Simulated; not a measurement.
Born–Oppenheimer molecular dynamics of C2H3O2 + H2O (10 atoms, charge -1, multiplicity 1). It starts from a relaxed structure.

The calculation used RKS B3LYP/STO-3G.

| Quantity | Value |
| --- | --- |
| ensemble | NVE (velocity Verlet) |
| time step | 0.25 fs |
| steps asked | 600 |
| starting velocities drawn for | 300 K |
| masses | H 10 u |
| seed | 139100 |

First frame:

```xyz
10
Properties=species:S:1:pos:R:3
C -0.261 0.683 -0.744
C 0.515 -0.742 -0.863
O 1.040 -1.097 -1.975
O 0.539 -1.455 0.276
H -0.603 0.744 0.330
H -1.118 0.721 -1.435
H 0.411 1.519 -0.999
O -0.630 -0.026 1.889
H -0.103 -0.754 1.212
H 0.209 0.406 2.308
```

Question: What does the run give?

Answer: The run went to its last step.

```yaml
steps_done: 600
time_covered: 150 fs
mean_temperature_over_the_second_half: 145 K
spread_of_the_potential_energy_over_the_second_half: 3.4 meV per atom
mean_potential_energy_of_the_second_half_above_the_start: 16.1 meV per atom
```

The conserved energy stayed within 0.014 meV per atom of its start (net change 0.0056 meV per atom), so the integration is sound. Over the second half the temperature averaged 0.48 of the 300 K drawn at the start: a run that starts near a minimum puts about half its kinetic energy into the potential. A run of 0.15 ps of so small a system gives no equilibrium averages. Limits of this set-up: minimal basis, an anion without diffuse functions.

Question: What happens to the structure?

Answer: The same pairs are bonded in the first frame and the last. Pairs count as bonded within 1.25 times the sum of covalent radii (0.12 Å more for H–H). This is one draw of velocities; another would differ in detail.

Question: How do temperature and energy run in time?

Answer: 
```csv
time (fs),T (K),potential energy less start (eV),conserved less start (meV/atom)
0,300,0.000,0.00
5,151,0.154,0.01
10,116,0.190,0.01
15,174,0.130,0.01
20,148,0.157,0.01
25,101,0.206,0.01
30,147,0.158,0.01
35,158,0.147,0.01
40,136,0.170,0.01
45,127,0.179,0.01
50,121,0.185,0.01
55,204,0.100,0.00
60,131,0.174,0.01
65,161,0.144,0.01
70,200,0.104,0.01
75,121,0.185,0.01
80,110,0.197,0.01
85,177,0.127,0.00
90,116,0.191,0.01
95,114,0.192,0.01
100,205,0.098,0.00
105,141,0.165,0.01
110,116,0.190,0.01
115,208,0.096,0.00
120,160,0.144,0.01
125,118,0.188,0.01
130,150,0.155,0.01
135,166,0.139,0.01
140,161,0.144,0.01
145,103,0.204,0.01
150,160,0.144,0.01
```

Time of the run: 12 min on 1 thread of Arm Neoverse V1, with other jobs on the host, peak memory 0.08 GiB.
